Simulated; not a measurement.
Input:

Input:
```yaml
crystal:
  periodic: [false, false, false]
  atoms:
    - {symbol: C, position_ang: [1.24610111, 0.04552624, 0.10825912]}
    - {symbol: C, position_ang: [-0.05459498, 0.40994238, -0.14301847]}
    - {symbol: H, position_ang: [1.50732205, -0.94236955, 0.46979743]}
    - {symbol: H, position_ang: [2.07368087, 0.72970695, -0.04981675]}
    - {symbol: H, position_ang: [-0.18907580, 1.43812651, -0.50830306]}
    - {symbol: C, position_ang: [-1.21256674, -0.31685346, -0.00674467]}
    - {symbol: H, position_ang: [-1.21020036, -1.34174217, 0.34618270]}
    - {symbol: H, position_ang: [-2.18479276, 0.10428766, -0.24304201]}
basis:
  gaussian:
    orbitals: def2-TZVP
hamiltonian:
  xc: b3lyp
  dispersion: d3bj
total_charge: -1
relax: {f_tol: 0.002, max_steps: 150}
```

Task: Predict the final energy.

Result: -117.32675 Eh (B3LYP-D3(BJ)/def2-TZVP). The basis has 123 functions.

It need not be the lowest isomer of its formula. Whether it binds its extra electron was not tested at this geometry.
